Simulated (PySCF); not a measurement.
Method: PySCF, delta-SCF UKS SCAN, pcX-2 on the ionised atom, pcseg-1 elsewhere, spin-free X2C. Geometries: GFN2-xTB; isolated species, one conformer each. Values against the vacuum level.

(1) Order these sites by rising C 1s binding energy.
A. C2 in `[Cl:1][C@@H:2]1[CH:3]=[CH:4][O:5][SiH2:6]1`
B. Carbon in `O=C(O)C(=O)O`
C. C5 in `[O:1]=[C:2]([Cl:3])/[CH:4]=[CH:5]/[SiH3:6]`
D. Carbon in `ClCCl`

(2) Rank by computed O 1s binding energy, lowest first.
A. Oxygen in `O=NF` (FNO)
B. Oxygen in `O=C(Cl)/C=C/[SiH3]`
C. Oxygen in `O=C([SiH3])/C=C\Cl`
D. O1 in `[O:1]=[C:2]([OH:3])[C:4](=[O:5])[OH:6]`

(3) Rank by computed Si 1s binding energy, lowest first.
A. Silicon in `Cl[C@@H]1C=CO[SiH2]1`
B. Silicon in `O=C([SiH3])/C=C\Cl`
C. Si1 in `[SiH3:1][SiH2:2][SiH2:3][SiH3:4]`
D. Silicon in `C(/C=C/[SiH3])(=O)Cl`

Results:

(1) C (290.93 eV), A (291.80 eV), D (294.20 eV), B (295.87 eV).

From the lowest up, the atoms are bonded to: C (double bond), H and Si (290.93); Cl, C, H and Si (291.80); 2 Cl and 2 H (294.20); O (double bond), O and C (295.87).

(2) C (537.33 eV), B (538.22 eV), D (538.76 eV), A (543.35 eV).

The highest is bonded to N (double bond), the lowest to C (double bond); the range is 6.02 eV.

(3) C (1846.07 eV), B (1846.46 eV), D (1847.02 eV), A (1847.57 eV).

The highest is bonded to O, C and 2 H, the lowest to 3 H and Si; the range is 1.50 eV.

Run times: 7 timed runs behind this (inputs of 3 to 14 atoms) needed 4.6 s to 3 min of wall time each (median 32 s), on one thread of Arm Neoverse V1 or Intel Xeon at 2.5 GHz (where recorded). Some hosts were shared with other jobs.
